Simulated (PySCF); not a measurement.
Gas-phase reaction: 4 C3H4 (propyne) + C4H8 (1-butene) ⇌ 4 C4H6 (butadiene)

Computed with PySCF and rigid-rotor harmonic-oscillator thermochemistry at 1 bar. The comparison is the NASA 1993 polynomial table, which mixes measured and estimated data. S°(298 K) at PBE0/def2-TZVP differs from the NASA 1993 table for C4H8 (1-butene) (-15 J/mol/K); whether the harmonic model or the table's entry is off was not settled. † marks an energy on the PBE0/def2-TZVP geometry and frequencies; other levels use their own. MP2 and CCSD(T) freeze the core. 6-31G* has spherical d functions here. All species are closed-shell singlets. B3LYP is the form with VWN-RPA correlation. MP2 isn't extrapolated to the basis-set limit; its ΔH°(298 K) is -265.0 kJ in def2-SVP and -259.1 kJ in def2-TZVPP. CCSD(T) isn't extrapolated to the basis-set limit. The harmonic model lacks anharmonicity and excited electronic states, which grow with temperature; levels with a mode under 35 cm⁻¹ are left out. Internal rotation in C4H8 (1-butene), C4H6 (butadiene) is treated as a harmonic vibration of one conformer, which makes the entropy rough.

```
level              ΔH°(298 K), kJ  minus table  ΔG°(600 K), kJ
-----------------  --------------  -----------  --------------
table                      -297.5            -          -186.7
B3LYP/6-31G*               -338.4        -40.9          -229.4
CCSD(T)/def2-SVP†          -314.4        -16.9          -208.9
HF/6-31G*                  -289.6          7.9          -187.0
HF/def2-TZVP†              -284.1         13.4          -178.6
MP2/def2-SVP†              -265.0         32.5          -159.5
PBE0/def2-QZVP†            -328.7        -31.2          -223.2
PBE0/def2-TZVP             -329.6        -32.1          -224.0
r2SCAN/def2-TZVP†          -337.3        -39.8          -231.8
LDA/def2-TZVP†             -368.7        -71.2          -263.2
```
